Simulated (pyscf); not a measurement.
PySCF, gas phase, ωB97X-D3(BJ)/def2-SVP geometries.

**Question.** H₃C–CH•–CH₃ + hydrogen fluoride (HF) → H₃C–CH₂–F + methyl (CH₃•)
Surface: doublet. Broken: C–C, F–H. Formed: C–F, C–H. Give ΔE‡ and ΔE from ωB97M-D3(BJ)/def2-TZVP, relative to the separated reactants.

**Answer.** ΔE‡ = 2.35 eV, ΔE = +0.52 eV. Zero-point energy shifts the barrier by +0.10 eV. It is a concerted two-bond exchange, with an imaginary mode of 1046i cm⁻¹. On the reactant side the descent ends in a complex (not fully relaxed), 0.24 eV under the separated species and 2.59 eV under the saddle at ωB97X-D3(BJ)/def2-TZVP. The same reactants have a lower exit, to H₂C=CH–CH₃ + H• + HF (no saddle counted: cutting one bond, which may have a small barrier of its own, costs +1.77 eV at ωB97M-D3(BJ), against +2.35 eV here). This is the saddle that the search found; another between the same sides may lie lower.
